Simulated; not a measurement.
Reaction (hydrogenolysis of a C–C bond): `CSC(C)F` + H₂ → `CSCF` + CH₄

Isolated molecules relaxed with PBE0-D4/def2-TZVP; ΔE leaves out vibrations. CCSD(T)/CBS is the MP2 limit (def2-TZVPP, def2-QZVPP) plus CCSD(T) − MP2 in def2-TZVPP, frozen cores. This one scheme is used for every species. DFT in def2-TZVPP. B3LYP here is the variant with VWN-RPA as its local correlation; programs differ in this. Each species was taken in one conformer, which may not be the lowest.

CCSD(T)/CBS gives -52.2 kJ/mol.

Question: Another level gave -50.1 kJ/mol. Which?
A. PBE/def2-TZVPP
B. B3LYP/def2-TZVPP
C. r2SCAN/def2-TZVPP
D. MP2/def2-TZVPP

Answer: D. MP2/def2-TZVPP -50.1, r2SCAN -55.1, B3LYP -67.7, PBE -59.6 kJ/mol.

Largest T1 diagnostic among the species: 0.011.

The D4 term adds +10.4 kJ/mol with B3LYP and +5.7 kJ/mol with PBE0; it sums over pairs of atoms, weighted by their polarisabilities, and B3LYP, whose exchange is more repulsive, gets the larger term. In def2-TZVPP, CCSD(T) changes the Hartree–Fock value by +22.0 kJ/mol (the triples alone add +4.5 kJ/mol) and MP2 changes it by +25.6 kJ/mol.

CCSD(T)/CBS has its own doubt, a few kJ/mol and more with outer-core shells, so smaller differences from it don't rank the levels.

Wall times of runs on species here (2 to 12 atoms): PBE0-D4/def2-TZVPP single point (4 runs), 0.05 to 3.5 s each; CCSD(T)/def2-TZVPP single point (4 runs), 0.1 s to 2.6 min each. They ran on 2 to 4 threads of Arm Neoverse V1 or Arm Neoverse V2 (where recorded). Some hosts were shared, and the program was a development build.
